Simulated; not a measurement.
## How the smallest direct gap on the k points sampled of antiferromagnetic (type II) rock-salt NiO moves with the method

No measured gap is given here for comparison.

```tsv
level (code)	value (eV)	cell (Å³/atom)
LDA	0.62	9.06
PBE	1.14	9.06
PBEsol	0.90	9.06
RPBE	1.23	9.06
rVV10	1.23	9.39
r²SCAN-D4	2.60	8.95
B3LYP (VWN-RPA form)	4.87	9.06
dielectric-dependent PBE hybrid	2.23	9.06
HSE06	5.04	9.06
r²SCAN0	6.53	9.06
r²SCANh	4.39	9.01
Hartree–Fock	14.93	9.06
```

At these levels the smallest gap is indirect and lower: LDA 0.42, PBE 0.94, PBEsol 0.72, RPBE 1.03, rVV10 1.01, r²SCAN-D4 2.37, B3LYP (VWN-RPA form) 4.41, dielectric-dependent PBE hybrid 1.98, HSE06 4.54, r²SCAN0 5.83, r²SCANh 4.02, Hartree–Fock 14.27 eV. Computed values are for a static lattice. Spin-polarised runs: LDA (opposed moments), PBE (opposed moments), PBEsol (opposed moments), RPBE (opposed moments), rVV10 (opposed moments), r²SCAN-D4 (opposed moments), B3LYP (VWN-RPA form) (opposed moments), dielectric-dependent PBE hybrid (opposed moments), HSE06 (opposed moments), r²SCAN0 (opposed moments), r²SCANh (opposed moments), Hartree–Fock (opposed moments). The dielectric-dependent PBE hybrid took an exact-exchange fraction of 0.058 (1/ε∞ as computed). Values are at the measured cell; rVV10 at the level's own relaxed cell; r²SCAN-D4 at the level's own equilibrium cell; r²SCANh at the level's own relaxed cell. Cutoffs and k meshes differ between the levels. The program's density-functional and Hartree–Fock values are scalar-relativistic unless marked +SOC, with PAW data made under PBE.

The program is a quantum-chemistry and plane-wave code.
